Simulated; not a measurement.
Data:

LuIO:
```yaml
crystal:
  lattice:
    - [3.84823, 0.00000, 0.00000]
    - [0.00000, 3.84823, 0.00000]
    - [0.00000, 0.00000, 9.29177]
  atoms:
    - { symbol: Lu, position: [0.00000, 0.50000, 0.38576] }
    - { symbol: Lu, position: [0.50000, 0.00000, 0.61424] }
    - { symbol: I, position: [0.50000, 0.00000, 0.18250] }
    - { symbol: I, position: [0.00000, 0.50000, 0.81750] }
    - { symbol: O, position: [0.00000, 0.00000, 0.50000] }
    - { symbol: O, position: [0.50000, 0.50000, 0.50000] }
```

This is the r²SCAN+D4-relaxed structure.

Question: All from DFT-r²SCAN+D4 with PAW potentials, unless another level is named. Give the smallest direct gap on the standard path.

Answer: 4.09 eV.

Question: What about the hole effective mass?

Answer: 0.24, 2.5, 4.2 mₑ (principal values).

Question: And the gap with spin–orbit coupling?

Answer: 3.49 eV.

Question: What about the valence-band maximum?

Answer: on the Γ–X line, 79 % of the way from Γ.

Question: Give the conduction-band minimum.

Answer: at M.

Space group P4/nmm. A phase with this formula and space group has been measured at room temperature (as given in COD 2216822: Acta Crystallographica Section E 63, i193 (2007)). The cell was relaxed with r²SCAN+D4 under the symmetry of its start; whether a distortion lowers the energy is not shown. Scalar-relativistic: spin–orbit coupling is off unless named, which matters more the heavier the elements.

Potentials: the later of the program's two PAW sets.
